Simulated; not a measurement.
Born–Oppenheimer molecular dynamics of CH$_{7}$Al (9 atoms, charge 0, multiplicity 1). It starts from a rough guess of a transition structure, not a stationary point.

Method: UKS PBE-D4/def2-SVP.

```json
{
 "ensemble": "NVE (velocity Verlet)",
 "time step": "0.5 fs",
 "steps asked": "150",
 "starting velocities drawn for": "1000 K",
 "seed": "140483"
}
```

First frame:

```xyz
9
Properties=species:S:1:pos:R:3
Al -0.706 0.076 -1.012
C 0.554 -0.326 0.854
H -0.088 -0.432 -2.330
H -2.229 -0.100 -0.870
H 0.266 0.887 0.211
H 0.071 1.750 -0.238
H 0.240 -0.128 1.881
H 1.646 -0.351 0.843
H 0.245 -1.376 0.660
```

**Question.** What does the run give?

**Answer.** All steps were run.

- steps done: 150
- time covered: 75 fs
- mean temperature over the second half: 2189 K
- spread of the potential energy over the second half: 14.5 meV per atom
- mean potential energy of the second half above the start: -119.4 meV per atom

The conserved energy stayed within 0.29 meV per atom of its start (net change 0.13 meV per atom), so the integration is sound. The system heated up, since it started high on the potential surface and ran downhill. A run of 0.075 ps of so small a system gives no equilibrium averages. The orbitals stay closed-shell, which can raise the energy where a bond breaks towards radicals; this wasn't checked here.

**Question.** What happens to the structure?

**Answer.** The step under study would form Al1–H6, C2–H5 and break Al1–C2, H5–H6. These pairs go: Al1–H6 2.00 → 1.68 Å, C2–H5 1.40 → 1.13 Å, Al1–C2 2.29 → 4.55 Å, H5–H6 0.99 → 5.64 Å. In the last frame they stand as after the step (other bonds may differ from the relaxed reactants and products). Also parted: Al1–H5 1.76 → 5.68 Å. It ends as AlH3 + CH4. Pairs count as bonded within 1.25 times the sum of covalent radii (0.12 Å more for H–H). This is one draw of velocities; another would differ in detail.

**Question.** How do temperature and energy run in time?

**Answer.** 
| time (fs) | T (K) | potential energy less start (eV) | conserved less start (meV/atom) |
| --- | --- | --- | --- |
| 0.0 | 1000 | 0.000 | 0.00 |
| 6.0 | 1047 | -0.042 | 0.10 |
| 12.0 | 1233 | -0.212 | -0.16 |
| 18.0 | 1188 | -0.169 | 0.12 |
| 24.0 | 2232 | -1.115 | 0.05 |
| 30.0 | 2124 | -1.016 | 0.13 |
| 36.0 | 2023 | -0.924 | 0.16 |
| 42.0 | 2122 | -1.014 | 0.16 |
| 48.0 | 2375 | -1.244 | 0.02 |
| 54.0 | 2015 | -0.918 | 0.04 |
| 60.0 | 2137 | -1.028 | 0.05 |
| 66.0 | 2403 | -1.270 | -0.04 |
| 72.0 | 2298 | -1.174 | 0.02 |

The run took 3 min on 1 thread of Intel(R) Xeon(R) 6975P-C (Granite Rapids), on a shared host, peak memory 0.16 GiB.
